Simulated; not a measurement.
Program: an electronic-structure code.

input.yaml

```yaml
crystal:
  periodic: [false, false, false]
  atoms:
    - { symbol: Si, position_ang: [0.135449, -0.047848, 0.300717] }
    - { symbol: H, position_ang: [-0.202812, -0.194642, 1.751854] }
    - { symbol: "N", position_ang: [1.880946, 0.074122, 0.263225] }
    - { symbol: H, position_ang: [2.438604, -0.621679, 0.761646] }
    - { symbol: H, position_ang: [2.339768, 0.325996, -0.614186] }
    - { symbol: H, position_ang: [-0.344501, 1.224281, -0.326543] }
    - { symbol: "N", position_ang: [-0.781496, -1.307234, -0.496659] }
    - { symbol: H, position_ang: [-0.727593, -2.262, -0.137016] }
    - { symbol: H, position_ang: [-0.820165, -1.320496, -1.517438] }
basis:
  gaussian: { orbitals: "6-31G*" }
hamiltonian:
  xc: pbe
neb:
  order_check: false
  images: 7
  f_tol: 0.05
  max_iterations: 8
  max_displacement: 0.5
  optimiser: bfgs
  final_atoms:
    - { symbol: Si, position_ang: [-0.78154675, 0.0356125, 0.31419275] }
    - { symbol: H, position_ang: [1.6412556, 0.15066285, 1.69793399] }
    - { symbol: "N", position_ang: [2.18128208, 0.01285646, 0.83788041] }
    - { symbol: H, position_ang: [1.85900561, -0.85209994, 0.39202412] }
    - { symbol: H, position_ang: [1.98789985, 0.79217635, 0.20098559] }
    - { symbol: H, position_ang: [-0.35364779, 0.93253183, -0.87689309] }
    - { symbol: "N", position_ang: [-0.84120816, -1.41007039, -0.65970679] }
    - { symbol: H, position_ang: [-1.13494265, -2.30349321, -0.26311787] }
    - { symbol: H, position_ang: [-0.63989778, -1.48767644, -1.65769911] }
  initial_path: idpp
```

Command:

```bash
$ dft run input.yaml --threads 1 --pin off --max-ram 2048MiB --backend cpu --events-out ev --progress --plain --runs-dir out
```

Question: What does the program answer?

Answer: The input was rejected before any iteration.

```
Error: YAML parse error: error: line 23 column 14: unknown variant `bfgs`, expected one of quadratic_models, fire, lbfgs
  --> <input>:23:14
   |
21 |   max_iterations: 8
22 |   max_displacement: 0.5
23 |   optimiser: bfgs
   |              ^ unknown variant `bfgs`, expected one of quadratic_models, fire, lbfgs
24 |   final_atoms:
25 |     - { symbol: Si, position_ang: [-0.78154675, 0.0356125, 0.31419275] }
```

Cost: the PBE/6-31G* path search behind this (9 atoms in its input) lasted 0.02 s of wall time on one thread of Arm Neoverse V2. The host was shared, and the program was a development build.
